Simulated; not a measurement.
Input file:

```yaml
crystal:
  periodic: [false, false, false]
  atoms:
    - { symbol: Si, position_ang: [0.0, 0.0, 0.0] }
    - { symbol: H, position_ang: [0.0, 0.0, 1.81] }
    - { symbol: H, position_ang: [1.3768, 0.0, -0.4862] }
    - { symbol: H, position_ang: [-0.6877, 1.1914, -0.4862] }
    - { symbol: H, position_ang: [-0.6877, -1.1914, -0.4862] }
    - { symbol: O, position_ang: [-1.879, 0.0, 0.6243] }
    - { symbol: C, position_ang: [-2.927, -0.7693, 0.0532] }
    - { symbol: H, position_ang: [-2.5462, -1.7789, -0.2069] }
    - { symbol: H, position_ang: [-3.7573, -0.8645, 0.7838] }
    - { symbol: H, position_ang: [-3.298, -0.2667, -0.8643] }
    - { symbol: H, position_ang: [-0.9605, 0.0, 1.7351] }
basis:
  gaussian: { orbitals: "6-31G*" }
hamiltonian:
  xc: pbe
  dispersion: d4
relax:
  f_tol: 0.15
  max_steps: 25
  restrain:
    - { distance: [0, 5], at: 2.88, k: 30.0 }
    - { distance: [10, 1], at: 1.86, k: 30.0 }
    - { distance: [0, 1], at: 1.46, k: 30.0 }
    - { distance: [10, 5], at: 1.01, k: 30.0 }
output:
  orbitals: {}
```

Command:

```bash
$ dft run input.yaml --threads 1 --pin off --max-ram 2048MiB --backend cpu --events-out ev --progress --plain --runs-dir out
```

Hardware: 1 thread of Arm Neoverse V1, on a shared host.

Task: Roughly how long does this run take, and how much memory?

Result: 22 s, with a peak of 0.13 GiB, for 9 ionic steps.
